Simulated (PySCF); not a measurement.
# One shape, several levels: C5H12O (3-methyl-1-butanol)

Wanted: a comparison of 5 runs (HF/STO-3G, HF/3-21G, B3LYP/6-31G*, CAM-B3LYP/6-31G*, wB97X/6-31G*) of C5H12O (3-methyl-1-butanol). 

The calculation is run with PySCF 2.14.0.

2 further runs of the same task are left out: 2 set aside as unsound or not needed.

**1. The molecule**

C5H12O: 18 atoms, total charge 0, spin state singlet. SMILES: `CC(C)CCO`. The coordinates come from a GFN2-xTB relaxation. This is one conformer, not always the lowest.

Some bond lengths: C1–C2 1.527 Å, C2–C3 1.526 Å, C2–C4 1.533 Å, C4–C5 1.530 Å, C5–O6 1.408 Å, C1–H7 1.087 Å, C1–H8 1.088 Å, C1–H9 1.088 Å, C2–H10 1.096 Å, C3–H11 1.086 Å, C3–H12 1.089 Å, C3–H13 1.088 Å, C4–H14 1.092 Å, C4–H15 1.095 Å, C5–H16 1.101 Å, C5–H17 1.091 Å. Some angles: C1–C2–C3 110.0°, C1–C2–C4 110.0°, C3–C2–C4 111.5°, C2–C4–C5 113.4°, C4–C5–O6 113.1°, C1–C2–H10 108.8°, C3–C2–H10 108.4°, C4–C2–H10 108.1°, C2–C1–H7 110.5°, C2–C1–H8 110.3°.

**2. The energy at HF/STO-3G (run 1)**

input.py reads:

```python
# 3-methyl-1-butanol
from pyscf import gto, scf

mol = gto.M(
    atom='''
C      1.216266    -1.496153     3.259267
C     -0.337335    -0.405781     1.084911
C     -2.150641    -2.405300     0.067917
C      1.424967     0.585758    -0.990576
C      0.078272     2.232560    -2.949050
O     -1.141716     4.341343    -1.878766
H     -0.017839    -2.174810     4.755647
H      2.360287    -3.072770     2.599299
H      2.471025    -0.074493     4.054766
H     -1.452425     1.187050     1.795712
H     -3.382118    -1.616188    -1.372905
H     -1.105036    -3.977477    -0.748388
H     -3.331115    -3.130407     1.586217
H      2.317862    -0.998002    -1.965372
H      2.924162     1.710486    -0.114650
H      1.456299     2.850009    -4.381141
H     -1.406542     1.169514    -3.907632
H      0.075608     5.274660    -0.895239
''',
    verbose=4,
    unit='bohr',
    spin=0,
    charge=0,
    max_memory=1860,
    basis='sto-3g',
)

calc0 = scf.RHF(mol)
calc0.conv_tol = 1e-10
calc0.kernel()
if not calc0.converged:
    calc0 = calc0.newton().run(calc0.mo_coeff, calc0.mo_occ)

etot = calc0.e_tot
print('Final energy', etot)
```

Started as:

```
OMP_NUM_THREADS=1 python input.py
```

What it wrote:

```text
PySCF version 2.14.0

[... 70 lines left out ...]
converged SCF energy = -267.868603737883
Final energy -267.86860373788295
```

It took 2.3 s on 1 thread of Intel Xeon at 2.70GHz, shared host; peak memory 0.1 GiB.

**3. A single-point energy at HF/3-21G (run 2)**

run.py reads:

```python
from pyscf import gto

mol = gto.M(
    atom=[
    ('C', (0.643620, -0.791730, 1.724730)),
    ('C', (-0.178510, -0.214730, 0.574110)),
    ('C', (-1.138070, -1.272830, 0.035940)),
    ('C', (0.754060, 0.309970, -0.524190)),
    ('C', (0.041420, 1.181420, -1.560570)),
    ('O', (-0.604170, 2.297340, -0.994200)),
    ('H', (-0.009440, -1.150860, 2.516580)),
    ('H', (1.249010, -1.626040, 1.375490)),
    ('H', (1.307610, -0.039420, 2.145690)),
    ('H', (-0.768590, 0.628160, 0.950250)),
    ('H', (-1.789740, -0.855250, -0.726510)),
    ('H', (-0.584760, -2.104790, -0.396030)),
    ('H', (-1.762750, -1.656540, 0.839390)),
    ('H', (1.226560, -0.528120, -1.040030)),
    ('H', (1.547400, 0.905150, -0.060670)),
    ('H', (0.770640, 1.508160, -2.318400)),
    ('H', (-0.744310, 0.618880, -2.067830)),
    ('H', (0.040010, 2.791230, -0.473740)),
],
    max_memory=1860,
    charge=0,
    verbose=3,
    spin=0,
    basis='3-21g',
)

mf = mol.RHF()
mf.conv_tol = 1e-10
mf.kernel()
if not mf.converged:
    mf = mf.newton().run(mf.mo_coeff, mf.mo_occ)

e_tot = mf.e_tot
print('E(%s) = %.9f' % ('HF', e_tot))
```

Started as:

```
OMP_NUM_THREADS=1 python run.py
```

What it wrote:

```text
converged SCF energy = -269.681126140629
E(HF) = -269.681126141
```

Run time: 2.2 s. Hardware: 1 thread of Intel Xeon at 2.70GHz, shared host; peak memory 0.15 GiB.

Runs 3 to 4 aren't shown in full; the table further down has their settings and results.

**4. The energy at wB97X/6-31G(d) (spherical functions) (run 5)**

calc.py reads:

```python
from pyscf import gto, dft

mol = gto.M(
    atom=[
    ('C', (0.643620, -0.791730, 1.724730)),
    ('C', (-0.178510, -0.214730, 0.574110)),
    ('C', (-1.138070, -1.272830, 0.035940)),
    ('C', (0.754060, 0.309970, -0.524190)),
    ('C', (0.041420, 1.181420, -1.560570)),
    ('O', (-0.604170, 2.297340, -0.994200)),
    ('H', (-0.009440, -1.150860, 2.516580)),
    ('H', (1.249010, -1.626040, 1.375490)),
    ('H', (1.307610, -0.039420, 2.145690)),
    ('H', (-0.768590, 0.628160, 0.950250)),
    ('H', (-1.789740, -0.855250, -0.726510)),
    ('H', (-0.584760, -2.104790, -0.396030)),
    ('H', (-1.762750, -1.656540, 0.839390)),
    ('H', (1.226560, -0.528120, -1.040030)),
    ('H', (1.547400, 0.905150, -0.060670)),
    ('H', (0.770640, 1.508160, -2.318400)),
    ('H', (-0.744310, 0.618880, -2.067830)),
    ('H', (0.040010, 2.791230, -0.473740)),
],
    verbose=4,
    max_memory=1860,
    charge=0,
    basis='6-31g*',
)

mf = dft.RKS(mol)
mf.xc = 'wb97x'
mf.conv_tol = 1e-10
mf.grids.level = 5
mf.kernel()
if not mf.converged:
    mf = mf.newton().run(mf.mo_coeff, mf.mo_occ)

e_final = mf.e_tot
print(f'total energy: {e_final:.8f} hartree')
```

Started as:

```
OMP_NUM_THREADS=1 python calc.py
```

What it wrote:

```text
PySCF version 2.14.0

[... 85 lines left out ...]
converged SCF energy = -272.900677041845
total energy: -272.90067704 hartree
```

Run time: 99 s. Hardware: 1 thread of Intel Xeon at 2.70GHz, shared host; peak memory 0.59 GiB.

**5. All runs side by side**

```csv
run,level,integration grid,energy (Eh),dipole moment (D),HOMO energy (eV),LUMO energy (eV),wall time
1,HF/STO-3G,–,-267.868604,1.44,-9.31,15.38,2.3 s
2,HF/3-21G,–,-269.681126,1.88,-11.29,6.68,2.2 s
3,B3LYP/6-31G* (spherical functions),5,-272.969143,1.48,-7.07,1.98,51 s
4,CAM-B3LYP/6-31G* (spherical functions),5,-272.816044,1.53,-8.80,3.33,95 s
5,wB97X/6-31G* (spherical functions),5,-272.900677,1.55,-9.86,4.55,99 s
```

**6. Results**

```
            quantity          value
 run 5: total energy  -272.90068 Eh
run 5: dipole moment         1.55 D
  run 5: HOMO energy       -9.86 eV
  run 5: LUMO energy        4.55 eV
run 5: HOMO–LUMO gap       14.41 eV
```

**Reading.** The dipole moment (its size) runs from 1.44 D (HF/STO-3G) to 1.88 D (HF/3-21G). The HOMO–LUMO gap runs from 9.05 eV (B3LYP/6-31G*) to 24.69 eV (HF/STO-3G). The two ends differ in method and basis. Totals of different functionals can't be ranked against each other. In run 1 the basis is minimal, so the values are rough. All runs together took 4.1 min, the longest 99 s.
